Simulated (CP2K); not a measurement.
# B2NH5 (SMILES BNB): AM1, part 2 of 2

CP2K 2026.2. The steps go on from the part before.

## (3) The triplet, same level

Contents of job.inp:

```
&GLOBAL
  PROJECT_NAME job
  RUN_TYPE ENERGY
  PRINT_LEVEL MEDIUM
&END GLOBAL

&FORCE_EVAL
  METHOD QUICKSTEP
  &DFT
    MULTIPLICITY 3
    LSD T
    &QS
      METHOD AM1
      EPS_DEFAULT 1.0E-10
      &SE
        &COULOMB
          CUTOFF [angstrom] 50
          RC_RANGE [angstrom] 0
        &END COULOMB
        &EXCHANGE
          CUTOFF [angstrom] 50
          RC_RANGE [angstrom] 0
        &END EXCHANGE
      &END SE
    &END QS
    &POISSON
      PERIODIC NONE
      POISSON_SOLVER ANALYTIC
    &END POISSON
    &SCF
      SCF_GUESS ATOMIC
      EPS_SCF 1.0E-06
      MAX_SCF 100
      ADDED_MOS 4
      &DIAGONALIZATION
        ALGORITHM STANDARD
      &END DIAGONALIZATION
      &MIXING
        METHOD DIRECT_P_MIXING
        ALPHA 0.4
      &END MIXING
    &END SCF
    &PRINT
      &MOMENTS
        PERIODIC F
        REFERENCE COM
        MAX_MOMENT 1
      &END MOMENTS
      &MO ON
        ENERGIES T
        OCCUPATION_NUMBERS T
        NDIGITS 6
        &EACH
          QS_SCF 0
        &END EACH
        ADD_LAST NUMERIC
      &END MO
      &HIRSHFELD OFF
      &END HIRSHFELD
    &END PRINT
  &END DFT
  &SUBSYS
    &CELL
      ABC 15.1 15.7 14.4
      PERIODIC NONE
    &END CELL
    &COORD
      B      6.630700     8.541350     6.423950
      N      7.718900     8.264150     7.288050
      B      8.154100     6.975550     7.684950
      H      6.009500     7.625050     5.977150
      H      6.361100     9.677650     6.163150
      H      8.229900     9.055950     7.653750
      H      9.090500     6.872250     8.422850
      H      7.568600     6.022350     7.268150
    &END COORD
  &END SUBSYS
&END FORCE_EVAL
```

Run with:

```bash
$ OMP_NUM_THREADS=1 cp2k.psmp job.inp > job.out
```

The log of the run:

```text
CP2K| version string:                                       CP2K version 2026.2
 CP2K| Input file name                                                   job.inp

 GLOBAL| Basis set file name                                           BASIS_SET
 GLOBAL| Potential file name                                           POTENTIAL
 GLOBAL| Coordinate file name                                      __STD_INPUT__
 GLOBAL| Method name                                                        CP2K
 GLOBAL| Project name                                                        job
 GLOBAL| Run type                                                         ENERGY
 GLOBAL| FFT library                                                       FFTW3
 GLOBAL| Diagonalization library                                       ScaLAPACK
 GLOBAL| Global print level                                               MEDIUM
 GLOBAL| Total number of message passing processes                             1
 GLOBAL| Number of threads for this process                                    1
 GLOBAL| CPU model name           Intel(R) Xeon(R) Platinum 8259CL CPU @ 2.50GHz

 CELL| Volume [angstrom^3]:                                          3413.808000
 CELL| Vector a [angstrom]:      15.100     0.000     0.000   |a| =    15.100000
 CELL| Vector b [angstrom]:       0.000    15.700     0.000   |b| =    15.700000
 CELL| Vector c [angstrom]:       0.000     0.000    14.400   |c| =    14.400000
 CELL| Angle (b,c), alpha [degree]:                                    90.000000
 CELL| Angle (a,c), beta  [degree]:                                    90.000000
 CELL| Angle (a,b), gamma [degree]:                                    90.000000
 CELL| Numerically orthorhombic:                                             YES
 CELL| Periodicity                                                          NONE

 GENERATE|  Preliminary Number of Bonds generated:                             0
 GENERATE|  Achieved consistency in connectivity generation.

                                   2008 - 2015

 SEMIEMPIRICAL|                             Coulomb Integral cutoff/taper values
 SEMIEMPIRICAL| Cutoff [a.u.]                                             94.486
 SEMIEMPIRICAL| Taper  [a.u.]                                             94.486
 SEMIEMPIRICAL| Range  [a.u.]                                              0.000

 SEMIEMPIRICAL|                            Exchange Integral cutoff/taper values
 SEMIEMPIRICAL| Cutoff [a.u.]                                             94.486
 SEMIEMPIRICAL| Taper  [a.u.]                                             94.486
 SEMIEMPIRICAL| Range  [a.u.]                                              0.000

 ATOMIC KIND INFORMATION

  1. Atomic kind: B                                     Number of atoms:       2

     Orbital Basis Set                                              Boron_STO-6G

       Number of orbital shell sets:                                           2
       Number of orbital shells:                                               2
       Number of primitive Cartesian functions:                               12
       Number of Cartesian basis functions:                                    4
       Number of spherical basis functions:                                    4
       Norm type:                                                              2

     AE Potential information for                                          Boron
       Gaussian exponent of the core charge distribution:               2.974420
       Electronic configuration (s p d ...):                       2   1   0   0

  2. Atomic kind: N                                     Number of atoms:       1

     Orbital Basis Set                                           Nitrogen_STO-6G

       Number of orbital shell sets:                                           2
       Number of orbital shells:                                               2
       Number of primitive Cartesian functions:                               12
       Number of Cartesian basis functions:                                    4
       Number of spherical basis functions:                                    4
       Norm type:                                                              2

     AE Potential information for                                       Nitrogen
       Gaussian exponent of the core charge distribution:               3.555556
       Electronic configuration (s p d ...):                       2   3   0   0

  3. Atomic kind: H                                     Number of atoms:       5

     Orbital Basis Set                                           Hydrogen_STO-6G

       Number of orbital shell sets:                                           1
       Number of orbital shells:                                               1
       Number of primitive Cartesian functions:                                6
       Number of Cartesian basis functions:                                    1
       Number of spherical basis functions:                                    1
       Norm type:                                                              2

     AE Potential information for                                       Hydrogen
       Gaussian exponent of the core charge distribution:              12.500000
       Electronic configuration (s p d ...):                       1   0   0   0

 MOLECULE KIND INFORMATION

 All atoms are their own molecule, skipping detailed information

 TOTAL NUMBERS AND MAXIMUM NUMBERS

  Total number of            - Atomic kinds:                                   3
                             - Atoms:                                          8
                             - Shell sets:                                    11
                             - Shells:                                        11
                             - Primitive Cartesian functions:                 66
                             - Cartesian basis functions:                     17
                             - Spherical basis functions:                     17

  Maximum angular momentum of the orbital basis functions:                     1

 MODULE QUICKSTEP: ATOMIC COORDINATES IN ANGSTROM

   Atom Kind Element         X             Y             Z       Z(eff)     Mass
      1    1 B     5      6.630700      8.541350      6.423950   3.0000  10.8110
      2    2 N     7      7.718900      8.264150      7.288050   5.0000  14.0067
      3    1 B     5      8.154100      6.975550      7.684950   3.0000  10.8110
      4    3 H     1      6.009500      7.625050      5.977150   1.0000   1.0079
      5    3 H     1      6.361100      9.677650      6.163150   1.0000   1.0079
      6    3 H     1      8.229900      9.055950      7.653750   1.0000   1.0079
      7    3 H     1      9.090500      6.872250      8.422850   1.0000   1.0079
      8    3 H     1      7.568600      6.022350      7.268150   1.0000   1.0079

 SCF PARAMETERS         Density guess:                                    ATOMIC
                        --------------------------------------------------------
                        max_scf:                                             100
                        max_scf_history:                                       0
                        max_diis:                                              4
                        --------------------------------------------------------
                        eps_scf:                                        1.00E-06
                        eps_scf_history:                                0.00E+00
                        eps_diis:                                       1.00E-01
                        eps_eigval:                                     1.00E-05
                        --------------------------------------------------------
                        level_shift [a.u.]:                             0.000000
                        added MOs                                         4    4
                        --------------------------------------------------------
                        Mixing method:                           DIRECT_P_MIXING
                        --------------------------------------------------------
                        No outer SCF

 PW_GRID| Information for grid number                                          1
 PW_GRID| Cutoff [a.u.]                                                      1.0
 PW_GRID| spherical cutoff:                                                   NO
 PW_GRID|   Bounds   1             -7       7                Points:          15
 PW_GRID|   Bounds   2             -7       7                Points:          15
 PW_GRID|   Bounds   3             -7       7                Points:          15
 PW_GRID| Volume element (a.u.^3)   6.826         Volume (a.u.^3)     23037.5186
 PW_GRID| Grid span                                                    FULLSPACE

 POISSON| Solver                                                        ANALYTIC
 POISSON| Periodicity                                                       NONE

 Extrapolation method: initial_guess

 Spin 1

 Number of electrons:                                                          9
 Number of occupied orbitals:                                                  9
 Number of molecular orbitals:                                                13

 Spin 2

 Number of electrons:                                                          7
 Number of occupied orbitals:                                                  7
 Number of molecular orbitals:                                                11

 Number of orbital functions:                                                 17
 Number of independent orbital functions:                                     17

 SCF WAVEFUNCTION OPTIMIZATION

  Step     Update method      Time    Convergence         Total energy    Change
  ------------------------------------------------------------------------------
     1 P_Mix/Diag. 0.40E+00    0.0     0.40373521       -10.2995854835 -1.03E+01
     2 P_Mix/Diag. 0.40E+00    0.0     0.24745922       -11.8709273080 -1.57E+00
     3 P_Mix/Diag. 0.40E+00    0.0     0.15088820       -13.0182353847 -1.15E+00
     4 P_Mix/Diag. 0.40E+00    0.0     0.09195621       -13.7834980839 -7.65E-01
     5 DIIS/Diag.  0.42E-02    0.0     0.06058416       -14.2715351308 -4.88E-01
     6 DIIS/Diag.  0.19E-02    0.0     0.00586988       -15.0494005168 -7.78E-01
     7 DIIS/Diag.  0.21E-02    0.0     0.00862970       -15.0491859928  2.15E-04
     8 DIIS/Diag.  0.27E-02    0.0     0.01566889       -15.0488710656  3.15E-04
     9 DIIS/Diag.  0.78E-03    0.0     0.00460426       -15.0495813992 -7.10E-04
    10 DIIS/Diag.  0.28E-03    0.0     0.00401429       -15.0496494747 -6.81E-05
    11 DIIS/Diag.  0.27E-03    0.0     0.00084965       -15.0496772466 -2.78E-05
    12 DIIS/Diag.  0.34E-03    0.0     0.00257653       -15.0496848091 -7.56E-06
    13 DIIS/Diag.  0.13E-03    0.0     0.00169278       -15.0496722201  1.26E-05
    14 DIIS/Diag.  0.36E-04    0.0     0.00024948       -15.0496727132 -4.93E-07
    15 DIIS/Diag.  0.20E-04    0.0     0.00007401       -15.0496728738 -1.61E-07
    16 DIIS/Diag.  0.16E-04    0.0     0.00010785       -15.0496729149 -4.10E-08
    17 DIIS/Diag.  0.13E-04    0.0     0.00001431       -15.0496729732 -5.83E-08
    18 DIIS/Diag.  0.14E-04    0.0     0.00009903       -15.0496729719  1.30E-09
    19 DIIS/Diag.  0.16E-04    0.0     0.00010209       -15.0496729705  1.41E-09
    20 DIIS/Diag.  0.85E-05    0.0     0.00008315       -15.0496729536  1.69E-08
    21 DIIS/Diag.  0.75E-05    0.0     0.00002541       -15.0496729423  1.13E-08
    22 DIIS/Diag.  0.72E-05    0.0     0.00003595       -15.0496729465 -4.24E-09
    23 DIIS/Diag.  0.75E-05    0.0     0.00000585       -15.0496729561 -9.56E-09
    24 DIIS/Diag.  0.74E-05    0.0     0.00000813       -15.0496729546  1.45E-09
    25 DIIS/Diag.  0.75E-05    0.0     0.00001124       -15.0496729566 -1.93E-09
    26 DIIS/Diag.  0.75E-05    0.0     0.00002639       -15.0496729572 -6.21E-10
    27 DIIS/Diag.  0.77E-05    0.0     0.00015235       -15.0496729640 -6.79E-09
    28 DIIS/Diag.  0.67E-05    0.0     0.00019383       -15.0496729273  3.67E-08
    29 DIIS/Diag.  0.58E-05    0.0     0.00078467       -15.0496728874  3.99E-08
    30 DIIS/Diag.  0.25E-05    0.0     0.00017271       -15.0496727995  8.79E-08
    31 DIIS/Diag.  0.14E-05    0.0     0.00002422       -15.0496727948  4.68E-09
    32 DIIS/Diag.  0.23E-05    0.0     0.00003619       -15.0496727951 -3.03E-10
    33 DIIS/Diag.  0.15E-05    0.0     0.00009751       -15.0496727943  8.25E-10
    34 DIIS/Diag.  0.62E-06    0.0     0.00001662       -15.0496727943 -2.54E-11
    35 DIIS/Diag.  0.62E-06    0.0     0.00000317       -15.0496727946 -2.16E-10
    36 DIIS/Diag.  0.62E-06    0.0     0.00000370       -15.0496727946 -5.16E-11
    37 DIIS/Diag.  0.62E-06    0.0     0.00000130       -15.0496727947 -6.14E-11
    38 DIIS/Diag.  0.62E-06    0.0     0.00000097       -15.0496727947 -3.29E-11

  *** SCF run converged in    38 steps ***

  Core-core repulsion energy [eV]:                            702.77083596292039
  Core Hamiltonian energy [eV]:                              -621.57586638301245
  Two-electron integral energy [eV]:                         -981.43478582467799
  Electronic energy [eV]:                                   -1112.29325929535139

  Total energy [eV]:                                         -409.52242333243106

  Atomic reference energy [eV]:                               414.79035024929101
  Heat of formation [kcal/mol]:                               121.48129026613697

 MO| ALPHA EIGENVALUES AND OCCUPATION NUMBERS
 MO|
 MO|  Index      Eigenvalue [a.u.]        Eigenvalue [eV]             Occupation
 MO|      1              -1.239153             -33.719068               1.000000
 MO|      2              -0.809108             -22.016948               1.000000
 MO|      3              -0.726575             -19.771125               1.000000
 MO|      4              -0.584338             -15.900641               1.000000
 MO|      5              -0.495995             -13.496703               1.000000
 MO|      6              -0.428519             -11.660585               1.000000
 MO|      7              -0.425673             -11.583154               1.000000
 MO|      8              -0.418526             -11.388662               1.000000
 MO|      9              -0.170237              -4.632391               1.000000
 MO|     10               0.055710               1.515941               0.000000
 MO|     11               0.067019               1.823677               0.000000
 MO|     12               0.121833               3.315250               0.000000
 MO|     13               0.152262               4.143268               0.000000
 MO| Sum:                                                               9.000000
 MO| E(Fermi):           -0.170237 a.u.         -4.632391 eV
 MO| Band gap:            0.225947 a.u.          6.148332 eV

 MO| BETA EIGENVALUES AND OCCUPATION NUMBERS
 MO|
 MO|  Index      Eigenvalue [a.u.]        Eigenvalue [eV]             Occupation
 MO|      1              -1.222307             -33.260661               1.000000
 MO|      2              -0.776042             -21.117169               1.000000
 MO|      3              -0.705678             -19.202483               1.000000
 MO|      4              -0.539699             -14.685957               1.000000
 MO|      5              -0.472837             -12.866556               1.000000
 MO|      6              -0.404558             -11.008582               1.000000
 MO|      7              -0.346301              -9.423323               1.000000
 MO|      8              -0.163481              -4.448539               0.000000
 MO|      9               0.076704               2.087219               0.000000
 MO|     10               0.107094               2.914167               0.000000
 MO|     11               0.132535               3.606473               0.000000
 MO| Sum:                                                               7.000000
 MO| E(Fermi):           -0.346301 a.u.         -9.423323 eV
 MO| Band gap:            0.182820 a.u.          4.974784 eV

 POPULATION ANALYSIS

 # Atom  Element  Kind  Atomic population (alpha,beta)   Net charge  Spin moment
      1     B        1           1.518796     1.291706     0.189499     0.227090
      3     B        1           1.518787     1.291787     0.189426     0.227000
      2     N        2           2.791132     2.606727    -0.397859     0.184405
      4     H        3           0.635807     0.420728    -0.056536     0.215079
      5     H        3           0.728863     0.277728    -0.006591     0.451134
      6     H        3           0.442033     0.412991     0.144976     0.029043
      7     H        3           0.728846     0.277671    -0.006517     0.451174
      8     H        3           0.635736     0.420662    -0.056399     0.215074
 # Total charge and spin         9.000000     7.000000     0.000000

 SE_DIPOLE| Dipole type                                             non-periodic
 SE_DIPOLE| Moment [a.u.]          -0.12268910      -0.18943283      -0.08782693
 SE_DIPOLE| Moment [Debye]         -0.31184456      -0.48149019      -0.22323377
 SE_DIPOLE| Derivative [a.u.]       0.00000000       0.00000000       0.00000000

 ENERGY| Total FORCE_EVAL ( QS ) energy [hartree]            -15.049672794710180

 MEMORY| Estimated peak process memory [MiB]                                 188

 -------------------------------------------------------------------------------
 ----                             MULTIGRID INFO                            ----
 -------------------------------------------------------------------------------
 total grid count     :           930              cutoff [a.u.]            1.00

 -------------------------------------------------------------------------------
 -                                                                             -
 -                                T I M I N G                                  -
 -                                                                             -
 -------------------------------------------------------------------------------
 SUBROUTINE                       CALLS  ASD         SELF TIME        TOTAL TIME
                                MAXIMUM       AVERAGE  MAXIMUM  AVERAGE  MAXIMUM
 CP2K                                 1  1.0    0.004    0.004    0.146    0.146
 qs_energies                          1  2.0    0.000    0.000    0.136    0.136
 scf_env_do_scf                       1  3.0    0.000    0.000    0.134    0.134
 scf_env_do_scf_inner_loop           38  4.0    0.002    0.002    0.134    0.134
 qs_scf_new_mos                      38  5.0    0.000    0.000    0.104    0.104
 calculate_dm_sparse                 76  6.0    0.000    0.000    0.065    0.065
 cp_dbcsr_plus_fm_fm_t               76  7.0    0.001    0.001    0.064    0.064
 dbcsr_multiply_generic              76  8.0    0.003    0.003    0.048    0.048
 make_m2s                           152  9.0    0.002    0.002    0.028    0.028
 qs_ks_update_qs_env                 38  5.0    0.000    0.000    0.025    0.025
 rebuild_ks_matrix                   38  6.0    0.000    0.000    0.024    0.024
 build_se_fock_matrix                38  7.0    0.000    0.000    0.024    0.024
 build_fock_matrix_coulomb           38  8.0    0.003    0.003    0.020    0.020
 dbcsr_complete_redistribute        228  8.3    0.008    0.008    0.018    0.018
 dbcsr_finalize                    1311 10.3    0.004    0.004    0.015    0.015
 -------------------------------------------------------------------------------

 -------------------------------------------------------------------------------
```

Run time: 1.1 s. Hardware: 1 thread of Intel Xeon Platinum 8259CL at 2.50GHz (Skylake/Cascade Lake), shared host; peak memory 0.22 GiB.

## (4) What came out

What follows sums up all 2 parts.

Level: AM1.

| quantity | value |
| --- | --- |
| singlet: total energy | -15.29448 Eh |
| singlet: dipole moment | 0.97 D |
| singlet: HOMO energy | -11.14 eV |
| singlet: LUMO energy | 1.63 eV |
| singlet: HOMO–LUMO gap | 12.77 eV |
| singlet: heat of formation | -32.1 kcal/mol |
| triplet: total energy | -15.04967 Eh |
| triplet: dipole moment | 0.62 D |
| triplet: HOMO energy (highest over α and β) | -4.63 eV |
| triplet: LUMO energy (lowest over α and β) | -4.45 eV |
| triplet: heat of formation | 121.5 kcal/mol |
| vertical energy of the triplet above the singlet | 6.661 eV |

At this shape the triplet lies 6.66 eV (154 kcal/mol) above the singlet.
